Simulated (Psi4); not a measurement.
**C4H2N (3-cyano propargyl radical) at 6 levels**

Wanted: a comparison of 6 runs (U-wB97X/cc-pVDZ, UBHLYP/cc-pVDZ, UM06-2X/cc-pVDZ, UPBE0/cc-pVDZ, UMP2/cc-pVDZ, UCCSD/cc-pVDZ) of C4H2N (3-cyano propargyl radical). 

The calculation is run with Psi4 1.11.

### Step 1. Starting point

C4H2N: 7 atoms, total charge 0, spin state doublet. As SMILES, `[CH2]C#CC#N`. The C1–H6 distance was set to 1.409 Å, away from the relaxed value.

Bond lengths: C1–C2 1.347 Å, C2–C3 1.232 Å, C3–C4 1.352 Å, C4–N5 1.161 Å, C1–H7 1.083 Å. Angles: C1–C2–C3 180.0°, C2–C3–C4 180.0°, C3–C4–N5 180.0°, C2–C1–H7 120.7°. A long bond or contact: C1–H6 1.409 Å.

### Step 2. Energy and forces at U-wB97X/cc-pVDZ (run 1)

The input, run.py:

```python
import psi4

psi4.set_memory('2200 MB')
psi4.set_num_threads(1)
psi4.core.set_output_file('psi4.out', False)

molecule = psi4.geometry("""
0 2
C     -0.80141773     2.07017607     1.91527333
C      0.25452343     0.54769932     0.16863727
C      1.21962546    -0.84389500    -1.42780336
C      2.27857129    -2.37122834    -3.17957948
N      3.18853111    -3.68351085    -4.68472744
H     -3.07386631     1.38382754     3.11920084
H      0.08029068     3.84719893     2.42217347
units bohr
symmetry c1
no_reorient
no_com
""")

options = {'basis': 'cc-pVDZ', 'reference': 'uks', 'puream': True, 'e_convergence': 1e-09, 'd_convergence': 1e-08, 'scf_type': 'pk', 'dft_radial_points': 99, 'dft_spherical_points': 590, 'maxiter': 100}
psi4.set_options(options)

E, wfn = psi4.gradient("WB97X", return_wfn=True)
print('gradient / Eh bohr^-1')
print(E.np.round(6))
print(f'energy = {wfn.energy():.10f} Eh')
for k, v in sorted(psi4.core.scalar_variables().items()):
    print(f'{k:45s} {v:18.10f}')
```

Launch:

```
$ python run.py
```

psi4.out:

```text
[...]
  Running in c1 symmetry.
[...]
  Nuclear repulsion =  114.353451789727075
[...]
  Multiplicity = 2
[...]
  Nalpha       = 17
  Nbeta        = 16
[...]
    Number of basis functions: 80
[...]
   @UKS iter   1:  -208.03145655038415   -1.11451e+00   5.55267e-03 ADIIS/DIIS
[...]
   @UKS iter  20:  -208.15829102851959   -2.92744e-12   5.02399e-09 DIIS
[...]
   @S^2 Observed:                8.131882117E-01
[...]
  @UKS Final Energy:  -208.15829102851959
   => Energetics <=
    Nuclear Repulsion Energy =            114.3534517897270746
    One-Electron Energy =                -505.1630820916393532
    Two-Electron Energy =                 202.9856620580313518
    DFT Exchange-Correlation Energy =     -20.3343227846386370
    Empirical Dispersion Energy =           0.0000000000000000
    VV10 Nonlocal Energy =                  0.0000000000000000
    Total Energy =                       -208.1582910285195851
  UHF NO Occupations:
  HONO-2 :   15  A 1.9958908
  HONO-1 :   16  A 1.9783714
[...]
 Multipole Moments:
 ------------------------------------------------------------------------------------
     Multipole            Electronic (a.u.)      Nuclear  (a.u.)        Total (a.u.)
 ------------------------------------------------------------------------------------
 L = 1.  Multiply by 2.5417464519 to convert [e a0] to [Debye]
 Dipole X            :        -37.7368022           37.0339568           -0.7028453
 Dipole Y            :         25.1469451          -24.1370372            1.0099079
 Dipole Z            :         43.5528207          -42.3925512            1.1602694
 Magnitude           :                                                    1.6911921
[...]
  -Total Gradient:
     Atom            X                  Y                   Z
    ------   -----------------  -----------------  -----------------
       1        0.082057114916     0.022664198417    -0.044839769476
       2        0.006274085579    -0.001312597042    -0.005391069984
       3        0.002777604340    -0.003540259677    -0.004294824982
       4       -0.003510980425     0.004659893991     0.005546785900
       5       -0.005497253150     0.007962868107     0.009116898178
       6       -0.083102799239    -0.024606760155     0.044345091288
       7        0.000989438781    -0.005814893174    -0.004465844293
[...]
```

On the terminal:

```text
gradient / Eh bohr^-1
[[ 0.082057  0.022664 -0.04484 ]
 [ 0.006274 -0.001313 -0.005391]
 [ 0.002778 -0.00354  -0.004295]
 [-0.003511  0.00466   0.005547]
 [-0.005497  0.007963  0.009117]
 [-0.083103 -0.024607  0.044345]
 [ 0.000989 -0.005815 -0.004466]]
energy = -208.1582910285 Eh
CURRENT ENERGY                                   -208.1582910285
CURRENT REFERENCE ENERGY                         -208.1582910285
DD SOLVATION ENERGY                                 0.0000000000
DFT FUNCTIONAL TOTAL ENERGY                      -208.1582910285
DFT TOTAL ENERGY                                 -208.1582910285
DFT VV10 ENERGY                                     0.0000000000
DFT XC ENERGY                                     -20.3343227846
GRID ELECTRONS ALPHA                               16.9999999854
GRID ELECTRONS BETA                                15.9999999885
GRID ELECTRONS TOTAL                               32.9999999739
NUCLEAR REPULSION ENERGY                          114.3534517897
ONE-ELECTRON ENERGY                              -505.1630820916
PCM POLARIZATION ENERGY                             0.0000000000
PE ENERGY                                           0.0000000000
SCF ITERATION ENERGY                             -208.1582910285
SCF ITERATIONS                                     20.0000000000
SCF TOTAL ENERGY                                 -208.1582910285
TWO-ELECTRON ENERGY                               202.9856620580
XC GRID RADIAL POINTS                              99.0000000000
XC GRID SPHERICAL POINTS                          590.0000000000
XC GRID TOTAL POINTS                           386191.0000000000
```

Run time: 45 s. Hardware: 1 thread of AMD EPYC 7R43 (Zen 3), shared host; peak memory 1.1 GiB.

### Step 3. Energy and forces at UBHLYP/cc-pVDZ (run 2)

The input, calc.py:

```python
import psi4

psi4.set_memory('2200 MB')
psi4.set_num_threads(1)
psi4.set_output_file('output.dat', False)

m = psi4.geometry("""
0 2
C     -0.424092     1.095490     1.013519
C      0.134688     0.289830     0.089239
C      0.645398    -0.446570    -0.755561
C      1.205768    -1.254800    -1.682561
N      1.687298    -1.949230    -2.479051
H     -1.626620     0.732290     1.650610
H      0.042488     2.035850     1.281759
symmetry c1
no_reorient
no_com
""")

psi4.set_options({
    'basis': 'cc-pVDZ',
    'reference': 'uks',
    'puream': True,
    'e_convergence': 1e-09,
    'd_convergence': 1e-08,
    'scf_type': 'pk',
    'dft_radial_points': 99,
    'dft_spherical_points': 590,
    'maxiter': 100,
})

E = psi4.gradient("bhhlyp", molecule=m)
print('gradient / Eh bohr^-1')
print(E.np.round(6))
for k, v in sorted(psi4.core.scalar_variables().items()):
    print(f'{k:45s} {v:18.10f}')
```

Launch:

```
$ python calc.py
```

output.dat:

```text
[...]
  Running in c1 symmetry.
[...]
  Nuclear repulsion =  114.353451693264617
[...]
  Multiplicity = 2
[...]
  Nalpha       = 17
  Nbeta        = 16
[...]
    Number of basis functions: 80
[...]
   @UKS iter   1:  -207.94945679403875   -9.04816e-01   5.89440e-03 DIIS/ADIIS
[...]
   @UKS iter  21:  -208.09758518914850   -1.81899e-12   5.61637e-09 DIIS
[...]
   @S^2 Observed:                8.417553075E-01
[...]
  @UKS Final Energy:  -208.09758518914850
   => Energetics <=
    Nuclear Repulsion Energy =            114.3534516932646170
    One-Electron Energy =                -505.1054740110848797
    Two-Electron Energy =                 197.7360065384176266
    DFT Exchange-Correlation Energy =     -15.0815694097458710
    Empirical Dispersion Energy =           0.0000000000000000
    VV10 Nonlocal Energy =                  0.0000000000000000
    Total Energy =                       -208.0975851891485036
  UHF NO Occupations:
  HONO-2 :   15  A 1.9926467
  HONO-1 :   16  A 1.9715632
[...]
 Multipole Moments:
 ------------------------------------------------------------------------------------
     Multipole            Electronic (a.u.)      Nuclear  (a.u.)        Total (a.u.)
 ------------------------------------------------------------------------------------
 L = 1.  Multiply by 2.5417464519 to convert [e a0] to [Debye]
 Dipole X            :        -37.7430229           37.0339569           -0.7090660
 Dipole Y            :         25.1635364          -24.1370372            1.0264992
 Dipole Z            :         43.5680227          -42.3925512            1.1754715
 Magnitude           :                                                    1.7141203
[...]
  -Total Gradient:
     Atom            X                  Y                   Z
    ------   -----------------  -----------------  -----------------
       1        0.077948709358     0.022698716107    -0.041840882006
       2        0.004366022114     0.001693704013    -0.002070430215
       3        0.002612496055    -0.003219952670    -0.003969462197
       4       -0.006057415820     0.008367828938     0.009781275508
       5        0.002270754229    -0.003250582244    -0.003738976756
       6       -0.085111975807    -0.025409652423     0.045283135808
       7        0.003971345231    -0.000880571500    -0.003444940205
[...]
```

Standard output:

```text
gradient / Eh bohr^-1
[[ 0.077949  0.022699 -0.041841]
 [ 0.004366  0.001694 -0.00207 ]
 [ 0.002612 -0.00322  -0.003969]
 [-0.006057  0.008368  0.009781]
 [ 0.002271 -0.003251 -0.003739]
 [-0.085112 -0.02541   0.045283]
 [ 0.003971 -0.000881 -0.003445]]
CURRENT ENERGY                                   -208.0975851891
CURRENT REFERENCE ENERGY                         -208.0975851891
DD SOLVATION ENERGY                                 0.0000000000
DFT FUNCTIONAL TOTAL ENERGY                      -208.0975851891
DFT TOTAL ENERGY                                 -208.0975851891
DFT VV10 ENERGY                                     0.0000000000
DFT XC ENERGY                                     -15.0815694097
GRID ELECTRONS ALPHA                               16.9999999854
GRID ELECTRONS BETA                                15.9999999890
GRID ELECTRONS TOTAL                               32.9999999744
NUCLEAR REPULSION ENERGY                          114.3534516933
ONE-ELECTRON ENERGY                              -505.1054740111
PCM POLARIZATION ENERGY                             0.0000000000
PE ENERGY                                           0.0000000000
SCF ITERATION ENERGY                             -208.0975851891
SCF ITERATIONS                                     21.0000000000
SCF TOTAL ENERGY                                 -208.0975851891
TWO-ELECTRON ENERGY                               197.7360065384
XC GRID RADIAL POINTS                              99.0000000000
XC GRID SPHERICAL POINTS                          590.0000000000
XC GRID TOTAL POINTS                           386191.0000000000
```

Wall time 54 s (1 thread of AMD EPYC 7R43 (Zen 3), shared host); peak memory 1.1 GiB.

Runs 3 to 5 aren't shown in full; the table further down has their settings and results.

### Step 4. The energy at UCCSD/cc-pVDZ (run 6)

The input, input.json:

```json
{
 "schema_name": "qcschema_input",
 "schema_version": 1,
 "molecule": {
  "schema_name": "qcschema_molecule",
  "schema_version": 2,
  "symbols": ["C", "C", "C", "C", "N", "H", "H"],
  "geometry": [-0.80141773, 2.07017607, 1.91527333, 0.25452343, 0.54769932, 0.16863727, 1.21962546, -0.843895, -1.42780336, 2.27857129, -2.37122834, -3.17957948, 3.18853111, -3.68351085, -4.68472744, -3.07386631, 1.38382754, 3.11920084, 0.08029068, 3.84719893, 2.42217347],
  "molecular_charge": 0,
  "molecular_multiplicity": 2,
  "fix_symmetry": "c1"
 },
 "driver": "energy",
 "model": {
  "method": "ccsd",
  "basis": "cc-pVDZ"
 },
 "keywords": {
  "reference": "uhf",
  "puream": true,
  "e_convergence": 1e-09,
  "d_convergence": 1e-08,
  "scf_type": "pk",
  "num_frozen_docc": 5,
  "maxiter": 100
 }
}
```

Launch:

```
$ psi4 --qcschema input.json -n 1 --memory 2200MB
```

stdout:

```text
[...]
  Running in c1 symmetry.
[...]
  Nuclear repulsion =  114.353451789727075
[...]
  Multiplicity = 2
[...]
  Nalpha       = 17
  Nbeta        = 16
[...]
    Number of basis functions: 80
[...]
   @UHF iter   1:  -206.84291797388471   -1.32905e+00   4.41996e-03 DIIS/ADIIS
[...]
   @UHF iter  25:  -206.96590443517147   -6.13909e-12   7.09952e-09 DIIS
[...]
   @S^2 Observed:                1.442078672E+00
[...]
    Orbital Energies [Eh]
    ---------------------
    Alpha Occupied:
       1A    -15.615843     2A    -11.324097     3A    -11.308116
       4A    -11.291184     5A    -11.278286     6A     -1.269700
       7A     -1.119791     8A     -1.028619     9A     -0.860148
      10A     -0.682457    11A     -0.605144    12A     -0.584038
      13A     -0.579019    14A     -0.551182    15A     -0.503253
      16A     -0.432440    17A     -0.395075
    Alpha Virtual:
      18A      0.093466    19A      0.153012    20A      0.156212
      21A      0.224768    22A      0.323225    23A      0.359218
      24A      0.367706    25A      0.389648    26A      0.467613
[...]
  @UHF Final Energy:  -206.96590443517147
   => Energetics <=
    Nuclear Repulsion Energy =            114.3534517897270746
    One-Electron Energy =                -504.5561638832061817
    Two-Electron Energy =                 183.2368076583076686
    Total Energy =                       -206.9659044351714670
  UHF NO Occupations:
  HONO-2 :   15  A 1.8790054
  HONO-1 :   16  A 1.8520601
  HONO-0 :   17  A 1.0000000
  LUNO+0 :   18  A 0.1479399
  LUNO+1 :   19  A 0.1209946
[...]
 Multipole Moments:
 ------------------------------------------------------------------------------------
     Multipole            Electronic (a.u.)      Nuclear  (a.u.)        Total (a.u.)
 ------------------------------------------------------------------------------------
 L = 1.  Multiply by 2.5417464519 to convert [e a0] to [Debye]
 Dipole X            :          2.0230550           -2.6822296           -0.6591746
 Dipole Y            :         -2.4376556            3.4281983            0.9905426
 Dipole Z            :         -3.0373450            4.1534879            1.1161429
 Magnitude           :                                                    1.6313984
[...]
      * MP2 total energy                      = -207.543518582807536
[...]
      * CCSD total energy                     = -207.612603765039154
[...]
```

The result, in JSON:

```text
{
 "driver": "energy",
 "model": {
  "method": "ccsd",
  "basis": "cc-pVDZ"
 },
 "success": true,
 "return_result": -207.61260376503915,
 "properties": {
  "calcinfo_nbasis": 80,
  "calcinfo_nmo": 80,
  "calcinfo_nalpha": 17,
  "calcinfo_nbeta": 16,
  "calcinfo_natom": 7,
  "nuclear_repulsion_energy": 114.35345178972707,
  "return_energy": -207.61260376503915,
  "scf_one_electron_energy": -504.5561638832062,
  "scf_two_electron_energy": 183.23680765830767,
  "scf_dipole_moment": [-0.6591745633518173, 0.9905426438921854, 1.116142857694486],
  "scf_total_energy": -206.96590443517147,
  "scf_iterations": 25,
  "mp2_same_spin_correlation_energy": -0.1579533359800157,
  "mp2_opposite_spin_correlation_energy": -0.4196608116555005,
  "mp2_singles_energy": -1.1771000919966111e-25,
  "mp2_doubles_energy": -0.5776141476355162,
  "mp2_correlation_energy": -0.5776141476355162,
  "mp2_total_energy": -207.54351858280754,
  "ccsd_same_spin_correlation_energy": -0.14074865771155548,
  "ccsd_opposite_spin_correlation_energy": -0.5059506721555787,
  "ccsd_singles_energy": -1.9567546984601266e-16,
  "ccsd_doubles_energy": -0.6466993298671342,
  "ccsd_correlation_energy": -0.6466993298671343,
  "ccsd_total_energy": -207.61260376503915,
  "ccsd_iterations": 25
 }
}
```

It took 80 s on 1 thread of AMD EPYC 7R43 (Zen 3), shared host; peak memory 0.47 GiB.

### Step 5. All runs side by side

```csv
run,level,task,frozen core orbitals,energy (Eh),dipole moment (D),HOMO energy (eV),LUMO energy (eV),wall time
1,U-wB97X/cc-pVDZ,gradient,0,-208.158291,4.30,-9.21,-1.49,45 s
2,UBHLYP/cc-pVDZ,gradient,0,-208.097585,4.36,-8.17,-2.34,54 s
3,UM06-2X/cc-pVDZ,gradient,0,-208.142254,4.37,-7.88,-2.81,1.8 min
4,UPBE0/cc-pVDZ,energy,0,-207.976217,4.28,-7.08,-3.54,46 s
5,UMP2/cc-pVDZ,energy,5,-207.543519,–,-10.75,1.42,11 s
6,UCCSD/cc-pVDZ,energy,5,-207.612604,–,-10.75,1.42,80 s
```

### Step 6. Results

| quantity | value |
| --- | --- |
| run 6: total energy | -207.61260 Eh |
| run 6: HOMO energy (Hartree–Fock orbitals) (highest over α and β) | -10.75 eV |
| run 6: LUMO energy (Hartree–Fock orbitals) (lowest over α and β) | 1.42 eV |
| run 6: correlation energy (5 core orbitals frozen) | -646.7 mEh |
| run 6: ⟨S²⟩ of the reference determinant | 1.442 |
| run 6: T1 diagnostic | 0.078 |

What this shows: Over runs 1, 2, 3, 4 the dipole moment (its size) runs from 4.28 D (UPBE0/cc-pVDZ) to 4.37 D (UM06-2X/cc-pVDZ). Totals of different functionals can't be ranked against each other. Spin contamination of the reference: run 5 ⟨S²⟩ = 1.44, run 6 ⟨S²⟩ = 1.44. Where it is this large, the reference is a mixture of spin states, and values that rest on it are in doubt. All runs together took 5.7 min, the longest 1.8 min.
